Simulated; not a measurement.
## Worked example: SiH2(CH3)(NH2) + C4H10O → SiH2(CH3)(OH) + C4H11N

Species: SiH2(CH3)(NH2), singlet; C4H10O (1-butanol) `CCCCO`, singlet; SiH2(CH3)(OH), singlet; C4H11N (butylamine) `CCCCN`, singlet. The partners trade NH2 for OH: Si–NH2 and C–OH bonds give way to Si–OH and C–NH2.

Shapes, held fixed at every level: PBE0-D4/def2-TZVP. Flexible molecules stand in one conformer, not always the lowest. Programs: an electronic-structure code. Electronic energies: no zero-point or thermal term.

At CCSD(T)/CBS estimate; 1 Eh = 2625.50 kJ/mol:

```
       species  energy (Eh)
SiH2(CH3)(NH2)  -386.082318
        C4H10O  -233.404277
 SiH2(CH3)(OH)  -405.969455
        C4H11N  -213.537667
```

Question: Work out ΔE of the reaction at this level.

Answer: 
1. Products less reactants: (-405.969455) + (-213.537667) − [(-386.082318) + (-233.404277)] = -0.020527 Eh = -53.9 kJ/mol.

Other levels give -57.7 (MP2/def2-TZVPP) to -48.9 kJ/mol (PBE-D4/def2-TZVPP). No measured value is set beside it here. The CBS estimate extrapolates MP2 from def2-TZVPP and def2-QZVPP and adds CCSD(T) − MP2 in the triple-zeta set, cores frozen.

Cost: 19 of the runs behind this (inputs of 9 to 16 atoms) took 1.8 s to 16 min of wall time each (median 9 s), on 2 to 4 threads of Arm Neoverse V1 or Intel Xeon 6975P-C (where recorded). Some hosts were shared with other jobs. The program was a development build.
